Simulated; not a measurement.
# C2H5ClN2: two geometries relaxed

Are the two ends of the shift of H7 from C1 to N4 separate minima, and which lies lower? Each is relaxed from a guess. SMILES of the start: CNC(=N)Cl.

Program: an electronic-structure code. Level of theory: RKS CAM-B3LYP-D4/6-31G*. These are calculated values, not measurements.

### 1 The starting structure

Bond lengths: C1–N2 1.468 Å, N2–C3 1.331 Å, C3–N4 1.354 Å, C3–Cl5 1.705 Å, C1–H6 1.138 Å, C1–H7 1.082 Å, C1–H8 1.042 Å, N2–H9 1.049 Å, N4–H10 0.963 Å. Angles: C1–N2–C3 119.9°, C1–N2–H9 117.8°, C3–N2–H9 113.7°, N2–C1–H6 104.3°, N2–C1–H7 109.5°, N2–C1–H8 110.5°, H6–C1–H7 107.4°, H6–C1–H8 111.7°, H7–C1–H8 113.0°, N2–C3–N4 130.2°, N2–C3–Cl5 116.3°, N4–C3–Cl5 113.4°, C3–N4–H10 107.5°.

Coordinates:

```xyz
10

C    -0.9246   -1.0709    0.0011
N    -0.5882    0.3506    0.1419
C     0.6564    0.7637   -0.0860
N     1.6968    0.1241   -0.6706
Cl    1.0636    2.3046    0.5201
H    -2.0566   -1.1040    0.1084
H    -0.6850   -1.4003   -1.0008
H    -0.4503   -1.6333    0.7397
H    -1.0862    0.9002    0.8835
H     2.4571    0.7141   -0.6343
```

### 2 Relaxing end A

Input file input.yaml:

```yaml
crystal:
  periodic: [false, false, false]
  atoms:
    - { symbol: C, position_ang: [-0.9246, -1.0709, 0.0011] }
    - { symbol: "N", position_ang: [-0.5882, 0.3506, 0.1419] }
    - { symbol: C, position_ang: [0.6564, 0.7637, -0.086] }
    - { symbol: "N", position_ang: [1.6968, 0.1241, -0.6706] }
    - { symbol: Cl, position_ang: [1.0636, 2.3046, 0.5201] }
    - { symbol: H, position_ang: [-2.0566, -1.104, 0.1084] }
    - { symbol: H, position_ang: [-0.685, -1.4003, -1.0008] }
    - { symbol: H, position_ang: [-0.4503, -1.6333, 0.7397] }
    - { symbol: H, position_ang: [-1.0862, 0.9002, 0.8835] }
    - { symbol: H, position_ang: [2.4571, 0.7141, -0.6343] }
basis:
  gaussian: { orbitals: "6-31G*" }
hamiltonian:
  xc: cam_b3lyp
  dispersion: d4
relax:
  f_tol: 0.02
  max_steps: 50
```

Launch:

```bash
$ dft run input.yaml --threads 2 --pin off --max-ram 3072MiB --backend cpu --events-out ev --progress --plain --runs-dir out
```

What it wrote:

```text
Warning: RAYON_NUM_THREADS=2 ignored (pool sized by the plan → 2); use --threads N
The last accepted step is kept in <dir> (removed where the run ends without a failure and the disk answers)
Engine: dft, aarch64-unknown-linux-gnu
Functional definition: CAM-B3LYP
  parameter alpha = 0.19
  parameter beta = 0.46
  parameter omega = 0.33/bohr
  parameter ac = 0.81
  exchange = (1 - alpha - beta)*b88_x + beta*b88_x_sr(omega) + alpha*exact_x + beta*exact_x_lr(omega)
  correlation = (1 - ac)*vwn5_c + ac*lyp_c
1012 factors; integrals over basis functions are off by at most 4.8e-4 eV
328 factors; integrals over basis functions are off by at most 9.5e-7 eV
mean field evaluation 1: about -17647.9586 eV, gradient 5.6e1 eV
mean field evaluation 2: about -17641.8903 eV, gradient 7.7e1 eV
mean field evaluation 4: about -17654.3355 eV, gradient 4.3e0 eV
mean field evaluation 8: about -17654.3902 eV, gradient 1.4e-1 eV
mean field evaluation 16: about -17654.3903 eV, gradient 4.0e-5 eV
mean field -17654.39031752 eV, -648.7868775933 hartree, gradient 4.0e-5 eV, S^2 0.000000; 0 other end points of the search recorded, 0 dependent functions left out
the calculation of the forces begins
reference -17654.39041656 eV, -648.7868812329 hartree; 24, 24 occupied and 65, 65 virtual orbitals, 1012 factors
relax step   1: F+E_penalty+E_count = -17654.56071200 eV  Δ(F+E_penalty+E_count) = +0.000e0 eV  max|allowed force component| = 6.547e0 eV/Å  Δτ_max = 0.0000 Å  (28 SCF iters, accepted)
these checks for a lower state are left out or cut short: starts, cluster_reference, orbital_swaps, neighbouring_geometries, increment
1012 factors; integrals over basis functions are off by at most 4.3e-4 eV
328 factors; integrals over basis functions are off by at most 9.9e-7 eV
mean field -17655.02015854 eV, -648.8100238239 hartree, gradient 2.1e-5 eV, S^2 0.000000; 0 other end points of the search recorded, 0 dependent functions left out
the calculation of the forces begins
reference -17655.02025706 eV, -648.8100274446 hartree; 24, 24 occupied and 65, 65 virtual orbitals, 1012 factors
relax step   2: F+E_penalty+E_count = -17655.19070260 eV  Δ(F+E_penalty+E_count) = -6.300e-1 eV  max|allowed force component| = 2.105e0 eV/Å  Δτ_max = 0.1036 Å  (32 SCF iters, accepted)
these checks for a lower state are left out or cut short: starts, cluster_reference, orbital_swaps, neighbouring_geometries, increment
1012 factors; integrals over basis functions are off by at most 4.0e-4 eV
328 factors; integrals over basis functions are off by at most 1.0e-6 eV
mean field -17655.09783226 eV, -648.8128782803 hartree, gradient 2.5e-5 eV, S^2 0.000000; 0 other end points of the search recorded, 0 dependent functions left out
the calculation of the forces begins
reference -17655.09793109 eV, -648.8128819125 hartree; 24, 24 occupied and 65, 65 virtual orbitals, 1012 factors
relax step   3: F+E_penalty+E_count = -17655.26856655 eV  Δ(F+E_penalty+E_count) = -7.786e-2 eV  max|allowed force component| = 9.946e-1 eV/Å  Δτ_max = 0.0946 Å  (32 SCF iters, accepted)
these checks for a lower state are left out or cut short: starts, cluster_reference, orbital_swaps, neighbouring_geometries, increment
1012 factors; integrals over basis functions are off by at most 4.0e-4 eV
328 factors; integrals over basis functions are off by at most 1.0e-6 eV
mean field evaluation 32: about -17655.0270 eV, gradient 4.7e0 eV
mean field -17655.14583223 eV, -648.8146422468 hartree, gradient 2.6e-5 eV, S^2 0.000000; 0 other end points of the search recorded, 0 dependent functions left out
the calculation of the forces begins
reference -17655.14593172 eV, -648.8146459031 hartree; 24, 24 occupied and 65, 65 virtual orbitals, 1012 factors
relax step   4: F+E_penalty+E_count = -17655.31642652 eV  Δ(F+E_penalty+E_count) = -4.786e-2 eV  max|allowed force component| = 6.208e-1 eV/Å  Δτ_max = 0.0693 Å  (30 SCF iters, accepted)
these checks for a lower state are left out or cut short: starts, cluster_reference, orbital_swaps, neighbouring_geometries, increment
1012 factors; integrals over basis functions are off by at most 4.1e-4 eV
328 factors; integrals over basis functions are off by at most 1.0e-6 eV
mean field -17655.15281902 eV, -648.8148990066 hartree, gradient 1.0e-5 eV, S^2 0.000000; 0 other end points of the search recorded, 0 dependent functions left out
the calculation of the forces begins
reference -17655.15291870 eV, -648.8149026697 hartree; 24, 24 occupied and 65, 65 virtual orbitals, 1012 factors
relax step   5: F+E_penalty+E_count = -17655.32351669 eV  Δ(F+E_penalty+E_count) = -7.090e-3 eV  max|allowed force component| = 3.307e-1 eV/Å  Δτ_max = 0.0114 Å  (32 SCF iters, accepted)
these checks for a lower state are left out or cut short: starts, cluster_reference, orbital_swaps, neighbouring_geometries, increment
1012 factors; integrals over basis functions are off by at most 4.0e-4 eV
328 factors; integrals over basis functions are off by at most 1.0e-6 eV
mean field -17655.15514904 eV, -648.8149846333 hartree, gradient 9.9e-6 eV, S^2 0.000000; 0 other end points of the search recorded, 0 dependent functions left out
the calculation of the forces begins
reference -17655.15524897 eV, -648.8149883058 hartree; 24, 24 occupied and 65, 65 virtual orbitals, 1012 factors
relax step   6: F+E_penalty+E_count = -17655.32584023 eV  Δ(F+E_penalty+E_count) = -2.324e-3 eV  max|allowed force component| = 2.358e-1 eV/Å  Δτ_max = 0.0417 Å  (32 SCF iters, accepted)
these checks for a lower state are left out or cut short: starts, cluster_reference, orbital_swaps, neighbouring_geometries, increment
1012 factors; integrals over basis functions are off by at most 3.9e-4 eV
328 factors; integrals over basis functions are off by at most 1.0e-6 eV
mean field -17655.15569717 eV, -648.8150047766 hartree, gradient 8.8e-5 eV, S^2 0.000000; 0 other end points of the search recorded, 0 dependent functions left out
the calculation of the forces begins
reference -17655.15579727 eV, -648.8150084554 hartree; 24, 24 occupied and 65, 65 virtual orbitals, 1012 factors
relax step   7: F+E_penalty+E_count = -17655.32646209 eV  Δ(F+E_penalty+E_count) = -6.219e-4 eV  max|allowed force component| = 6.345e-2 eV/Å  Δτ_max = 0.0519 Å  (27 SCF iters, accepted)
these checks for a lower state are left out or cut short: starts, cluster_reference, orbital_swaps, neighbouring_geometries, increment
1012 factors; integrals over basis functions are off by at most 4.0e-4 eV
328 factors; integrals over basis functions are off by at most 1.0e-6 eV
mean field -17655.15732751 eV, -648.8150646905 hartree, gradient 8.7e-5 eV, S^2 0.000000; 0 other end points of the search recorded, 0 dependent functions left out
the calculation of the forces begins
reference -17655.15742770 eV, -648.8150683725 hartree; 24, 24 occupied and 65, 65 virtual orbitals, 1012 factors
relax step   8: F+E_penalty+E_count = -17655.32792962 eV  Δ(F+E_penalty+E_count) = -1.468e-3 eV  max|allowed force component| = 2.710e-2 eV/Å  Δτ_max = 0.0227 Å  (29 SCF iters, accepted)
these checks for a lower state are left out or cut short: starts, cluster_reference, orbital_swaps, neighbouring_geometries, increment
1012 factors; integrals over basis functions are off by at most 4.0e-4 eV
328 factors; integrals over basis functions are off by at most 1.0e-6 eV
mean field evaluation 64: about -17655.1563 eV, gradient 5.3e-1 eV
mean field -17655.15745739 eV, -648.8150694635 hartree, gradient 1.7e-5 eV, S^2 0.000000; 0 other end points of the search recorded, 0 dependent functions left out
the calculation of the forces begins
reference -17655.15755755 eV, -648.8150731443 hartree; 24, 24 occupied and 65, 65 virtual orbitals, 1012 factors
relax step   9: F+E_penalty+E_count = -17655.32808355 eV  Δ(F+E_penalty+E_count) = -1.539e-4 eV  max|allowed force component| = 3.244e-2 eV/Å  Δτ_max = 0.0073 Å  (25 SCF iters, accepted)
these checks for a lower state are left out or cut short: starts, cluster_reference, orbital_swaps, neighbouring_geometries, increment
1012 factors; integrals over basis functions are off by at most 4.0e-4 eV
328 factors; integrals over basis functions are off by at most 1.0e-6 eV
mean field -17655.15749493 eV, -648.8150708431 hartree, gradient 1.9e-5 eV, S^2 0.000000; 0 other end points of the search recorded, 0 dependent functions left out
the calculation of the forces begins
reference -17655.15759510 eV, -648.8150745243 hartree; 24, 24 occupied and 65, 65 virtual orbitals, 1012 factors
relax step  10: F+E_penalty+E_count = -17655.32811379 eV  Δ(F+E_penalty+E_count) = -3.024e-5 eV  max|allowed force component| = 4.856e-3 eV/Å  Δτ_max = 0.0045 Å  (24 SCF iters, accepted)
1012 factors; integrals over basis functions are off by at most 4.0e-4 eV
328 factors; integrals over basis functions are off by at most 1.0e-6 eV
mean field -17655.15749493 eV, -648.8150708431 hartree, gradient 1.9e-5 eV, S^2 0.000000; 1 other end points of the search recorded, 0 dependent functions left out
the calculation of the forces begins
reference -17655.15759510 eV, -648.8150745243 hartree; 24, 24 occupied and 65, 65 virtual orbitals, 1012 factors
Total energy: -17655.32821397 eV, -648.8213446520 hartree
Atom 0 at    -0.922154    -1.021209    -0.016124 Å, force     0.001602     0.002020     0.003626 eV/Å
Atom 1 at    -0.563596     0.364949     0.209358 Å, force    -0.001354    -0.004856    -0.003549 eV/Å
Atom 2 at     0.710355     0.765596    -0.023991 Å, force    -0.000970     0.001236    -0.001197 eV/Å
Atom 3 at     1.597951     0.048846    -0.553979 Å, force     0.002454    -0.001093     0.002461 eV/Å
Atom 4 at     0.956071     2.466063     0.486562 Å, force     0.000437    -0.001699     0.001094 eV/Å
Atom 5 at    -1.995006    -1.133163     0.148364 Å, force     0.000106     0.001359     0.000139 eV/Å
Atom 6 at    -0.686108    -1.294931    -1.045969 Å, force     0.000758     0.001915    -0.000154 eV/Å
Atom 7 at    -0.375925    -1.700524     0.648311 Å, force    -0.000749    -0.000506    -0.000234 eV/Å
Atom 8 at    -1.112193     0.913531     0.850914 Å, force    -0.001241     0.000491     0.000086 eV/Å
Atom 9 at     2.473604     0.539643    -0.700444 Å, force    -0.001042     0.001133    -0.002274 eV/Å
Dipole moment:    -0.353039    -0.086831     0.182274 e Å
```

Run time: 29 s. Hardware: 2 threads of Arm Neoverse V1, shared host; peak memory 0.22 GiB.

Step by step:

```tsv
step	energy from step 1 (eV)	largest force component (eV/Å)
1	0.0000	6.5473
2	-0.6300	2.1052
3	-0.7079	0.9946
4	-0.7557	0.6208
5	-0.7628	0.3307
6	-0.7651	0.2358
7	-0.7658	0.0634
8	-0.7672	0.0271
9	-0.7674	0.0324
10	-0.7674	0.0049
```

Step 1 is the start.

After: Bond lengths: C1–N2 1.449 Å, N2–C3 1.356 Å, C3–N4 1.258 Å, C3–Cl5 1.792 Å, C1–H6 1.091 Å, C1–H7 1.091 Å, C1–H8 1.096 Å, N2–H9 1.007 Å, N4–H10 1.014 Å. Angles: C1–N2–C3 119.2°, C1–N2–H9 119.0°, C3–N2–H9 117.4°, N2–C1–H6 108.5°, N2–C1–H7 109.5°, N2–C1–H8 112.0°, H6–C1–H7 109.2°, H6–C1–H8 109.6°, H7–C1–H8 108.0°, N2–C3–N4 124.6°, N2–C3–Cl5 111.1°, N4–C3–Cl5 124.3°, C3–N4–H10 113.2°.

(Continued in part 2 of 2.)
